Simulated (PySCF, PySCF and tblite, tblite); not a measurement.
# C₅H₉N: conformers and averaged spectra, part 2 of 2

PySCF and tblite. Atoms count from 0.

## Step 8: Shieldings, conformer 1: PBE0/pcSseg-1 in benzene

What the job is given:

```
{"job": {"xc": "PBE0", "basis": "pcSseg-1", "solvent": "benzene", "grid": 0, "kind": "nmr", "pop": false}, "charge": 0, "multiplicity": 1}
C      0.397261     1.393782    -0.062498
C     -0.133081     0.006047    -0.411716
C     -1.654791    -0.035765    -0.306440
C      0.481064    -1.051733     0.522939
C      1.908331    -1.135034     0.357640
N      3.040699    -1.195025     0.211222
H      0.107538     1.669531     0.950066
H     -0.005486     2.136054    -0.747561
H      1.482883     1.417583    -0.129511
H      0.158377    -0.233351    -1.440669
H     -2.038058    -1.015250    -0.585041
H     -1.972909     0.182586     0.711345
H     -2.097639     0.704441    -0.968438
H      0.265871    -0.798703     1.565445
H      0.055525    -2.037175     0.311306
```

The log of the run:

```text
final grid: 12072 points
cycle   1  E = -250.2680623561  dE =  5.574e-01  |g| = 4.758e-01  |ddm| = 3.308e+00
cycle   2  E = -250.1764895380  dE =  9.157e-02  |g| = 8.176e-01  |ddm| = 1.061e+00
cycle   3  E = -250.3199023403  dE = -1.434e-01  |g| = 1.524e-01  |ddm| = 6.647e-01
cycle   4  E = -250.3251340915  dE = -5.232e-03  |g| = 3.244e-02  |ddm| = 1.209e-01
cycle   5  E = -250.3253604129  dE = -2.263e-04  |g| = 8.563e-03  |ddm| = 3.337e-02
cycle   6  E = -250.3253779881  dE = -1.758e-05  |g| = 1.473e-03  |ddm| = 8.174e-03
cycle   7  E = -250.3253784286  dE = -4.405e-07  |g| = 4.872e-04  |ddm| = 1.321e-03
cycle   8  E = -250.3253784824  dE = -5.390e-08  |g| = 7.746e-05  |ddm| = 4.425e-04
cycle   9  E = -250.3253784838  dE = -1.332e-09  |g| = 2.069e-05  |ddm| = 8.398e-05
cycle  10  E = -250.3253784839  dE = -8.600e-11  |g| = 6.040e-06  |ddm| = 1.951e-05
converged SCF energy = -250.3253784839

GIAO shielding tensors (ppm)
atom      isotropic    diamagn.    paramagn.     s11        s22        s33       span
  0 C      163.797     249.232     -85.435    150.155    154.193    187.044     36.889
  1 C      154.992     246.790     -91.798    149.591    153.651    161.735     12.144
  2 C      162.377     247.446     -85.068    146.322    152.572    188.238     41.916
  3 C      161.069     250.565     -89.495    143.783    157.431    181.993     38.210
  4 C       59.518     259.812    -200.294    -60.014    -53.922    292.491    352.506
  5 N      -20.961     341.616    -362.577   -185.214   -178.653    300.983    486.197
  6 H       31.063      31.225      -0.162     28.059     28.645     36.487      8.427
  7 H       30.478      30.701      -0.223     26.265     27.883     37.285     11.020
  8 H       29.907      31.470      -1.563     25.014     29.087     35.620     10.606
  9 H       29.781      32.510      -2.729     26.586     27.905     34.853      8.267
 10 H       30.512      29.884       0.629     25.945     28.186     37.406     11.461
 11 H       30.957      30.418       0.539     27.548     28.985     36.337      8.789
 12 H       30.406      29.891       0.516     26.002     27.950     37.267     11.265
 13 H       29.797      29.809      -0.012     25.843     29.228     34.319      8.477
 14 H       29.265      28.999       0.266     23.793     28.940     35.062     11.270
```

It took 8.1 s on 1 thread of Arm Neoverse V1, shared host; peak memory 0.77 GiB.

In short: HOMO -9.20 eV, LUMO 0.85 eV; dipole 4.61 D.

The input is unsound on purpose (integration grid far too coarse), so these values are not to be used.

## Step 9: Shieldings, conformer 2: PBE0/pcSseg-1 in benzene

What the job is given:

```
{"job": {"xc": "PBE0", "basis": "pcSseg-1", "solvent": "benzene", "grid": 0, "kind": "nmr", "pop": false}, "charge": 0, "multiplicity": 1}
C     -0.636574     1.171079    -0.724312
C     -0.229389    -0.283582    -0.505977
C     -1.035847    -0.909534     0.628582
C      1.278877    -0.379988    -0.209474
C      1.633967     0.331572     0.991074
N      1.911616     0.897854     1.944749
H     -0.444040     1.756226     0.172767
H     -1.696877     1.236005    -0.956996
H     -0.078153     1.610757    -1.548565
H     -0.418562    -0.846539    -1.427564
H     -0.761860    -1.953412     0.769406
H     -0.853869    -0.377195     1.560115
H     -2.099468    -0.862480     0.407011
H      1.572202    -1.426413    -0.084353
H      1.853563     0.043640    -1.038374
```

The log of the run:

```text
final grid: 12072 points
cycle   1  E = -250.2679322377  dE =  5.585e-01  |g| = 4.743e-01  |ddm| = 3.281e+00
cycle   2  E = -250.1796048879  dE =  8.833e-02  |g| = 8.064e-01  |ddm| = 1.022e+00
cycle   3  E = -250.3193003221  dE = -1.397e-01  |g| = 1.561e-01  |ddm| = 6.335e-01
cycle   4  E = -250.3247557213  dE = -5.455e-03  |g| = 3.287e-02  |ddm| = 1.235e-01
cycle   5  E = -250.3249890179  dE = -2.333e-04  |g| = 7.559e-03  |ddm| = 3.085e-02
cycle   6  E = -250.3250020551  dE = -1.304e-05  |g| = 1.812e-03  |ddm| = 7.108e-03
cycle   7  E = -250.3250027790  dE = -7.239e-07  |g| = 3.841e-04  |ddm| = 1.545e-03
cycle   8  E = -250.3250028112  dE = -3.216e-08  |g| = 9.519e-05  |ddm| = 3.621e-04
cycle   9  E = -250.3250028132  dE = -2.051e-09  |g| = 2.441e-05  |ddm| = 1.007e-04
cycle  10  E = -250.3250028133  dE = -1.232e-10  |g| = 6.292e-06  |ddm| = 2.174e-05
converged SCF energy = -250.3250028133

GIAO shielding tensors (ppm)
atom      isotropic    diamagn.    paramagn.     s11        s22        s33       span
  0 C      164.419     249.177     -84.758    147.324    157.942    187.991     40.666
  1 C      157.646     246.528     -88.882    151.929    159.739    161.272      9.343
  2 C      164.522     249.207     -84.685    147.563    158.009    187.995     40.433
  3 C      160.928     250.428     -89.500    146.345    156.989    179.449     33.104
  4 C       61.026     261.192    -200.166    -55.522    -51.810    290.411    345.934
  5 N      -25.384     341.496    -366.880   -196.806   -184.215    304.868    501.674
  6 H       30.311      31.742      -1.431     26.565     29.820     34.548      7.983
  7 H       30.534      30.523       0.011     26.037     28.209     37.356     11.319
  8 H       30.626      30.601       0.025     26.336     27.818     37.722     11.386
  9 H       29.755      31.796      -2.041     26.537     26.764     35.965      9.428
 10 H       30.629      30.609       0.020     26.337     27.824     37.726     11.389
 11 H       30.316      31.752      -1.436     26.567     29.826     34.554      7.987
 12 H       30.537      30.515       0.022     26.038     28.212     37.359     11.321
 13 H       29.225      29.090       0.135     24.637     27.420     35.617     10.981
 14 H       29.221      29.100       0.121     24.637     27.417     35.608     10.971
```

Run time: 9.4 s. Hardware: 1 thread of Arm Neoverse V1, shared host; peak memory 0.81 GiB.

Key values: HOMO -9.22 eV, LUMO 0.72 eV; dipole 4.52 D.

The input is unsound on purpose (integration grid far too coarse), so these values are not to be used.

## Step 10: The ensemble: properties at PBE0/pcSseg-1 in benzene (faulty)

What the job is given:

```
{"job": {"study": "conf", "smiles": "CC(C)CC#N", "search": {"seed": 3339, "n_embed": 60, "ff_keep": 14, "window": 3.0, "nmax": 10, "temps": [250, 273.15, 298.15, 323.15, 373.15], "t_ref": 298.15, "order": 0.001}, "level": {"nmr": {"xc": "PBE0", "basis": "pcSseg-1", "solvent": "benzene", "grid": 0}, "change": "integration grid far too coarse", "top": 3}, "kind": "conf"}, "charge": 0, "multiplicity": 1}
C      0.397261     1.393782    -0.062498
C     -0.133081     0.006047    -0.411716
C     -1.654791    -0.035765    -0.306440
C      0.481064    -1.051733     0.522939
C      1.908331    -1.135034     0.357640
N      3.040699    -1.195025     0.211222
H      0.107538     1.669531     0.950066
H     -0.005486     2.136054    -0.747561
H      1.482883     1.417583    -0.129511
H      0.158377    -0.233351    -1.440669
H     -2.038058    -1.015250    -0.585041
H     -1.972909     0.182586     0.711345
H     -2.097639     0.704441    -0.968438
H      0.265871    -0.798703     1.565445
H      0.055525    -2.037175     0.311306
```

The log of the run:

```text
conformer  sym    E(xTB)   E(DFT)   G(298.15 K)  weight  dipole/D
    1     C1      0.000    0.000    0.000   0.7063    4.607
    2     Cs      0.059    0.025    0.520   0.2937    4.519

mean shielding (ppm) by class
class atoms           250 K   273.15 K   298.15 K   323.15 K   373.15 K
  0 C  0,2          163.488    163.491    163.493    163.496    163.499
  1 C  1            155.762    155.767    155.772    155.776    155.782
  2 C  3            161.028    161.028    161.028    161.027    161.027
  3 C  4             59.955     59.958     59.961     59.963     59.967
  4 N  5            -22.243    -22.252     -22.26    -22.267    -22.277
  5 H  6,7,8         30.536     30.536     30.536     30.536     30.535
  6 H  9             29.774     29.773     29.773     29.773     29.773
  7 H  13,14         29.442     29.441      29.44      29.44     29.439
```

It took 18 s on 1 thread of Arm Neoverse V1, shared host. This counts the runs that the step sums up.

The input of this level is altered on purpose: integration grid far too coarse. Its averages are a test of that setting.

Against the first level, at 298 K (shieldings, ppm; largest changes first):

```
                atoms  B97-2/pcSseg-1 in benzene  PBE0/pcSseg-1 in benzene (faulty)  change
                   N5                      -16.0                              -22.3    -6.3
                   C4                       62.4                               60.0    -2.5
                   C1                      154.7                              155.8    +1.0
               C0, C2                      162.6                              163.5    +0.9
                   C3                      160.4                              161.0    +0.6
                   H9                      29.91                              29.77   -0.14
H6, H7, H8 and 3 more                      30.66                              30.54   -0.12
             H13, H14                      29.56                              29.44   -0.12
```

Weights: from PBE0/def2-SVP in benzene energies 1: 67 %, 2: 33 %; from PBE0/pcSseg-1 in benzene energies 1: 71 %, 2: 29 % (with a dispersion term where the level has one and the same thermal terms, so they don't follow from the SCF energies alone). Times: 43 s and 18 s.

## Step 11: Results

The summary covers parts 1 to 2.

| quantity | value |
| --- | --- |
| conformers | 2; the first in weight is no. 1 (C1), 67 % at 298 K |
| root-mean-square dipole | 4.36 D |
| averaged 13C shifts (B97-2/pcSseg-1 in benzene) | 124.2, 31.9, 26.2, 24.0 ppm |
| averaged 1H shifts (B97-2/pcSseg-1 in benzene) | 2.25, 1.90, 1.16 ppm |

**Reading.** At 298 K conformer 1 holds 67 % of the ensemble (66 % at 250 K, 67 % at 373 K). It is not the lowest in DFT energy (no. 2 is): its mirror image counts too, which doubles its weight. Among conformers over 5 %, H13, H14 differ by 0.31 ppm, while the average moves by 0.00 ppm from 250 to 373 K. The level with a deliberate fault (integration grid far too coarse) differs from the sound values by up to 6.3 ppm; the change from B97-2/pcSseg-1 in benzene to PBE0/pcSseg-1 in benzene (faulty) is part of that gap.
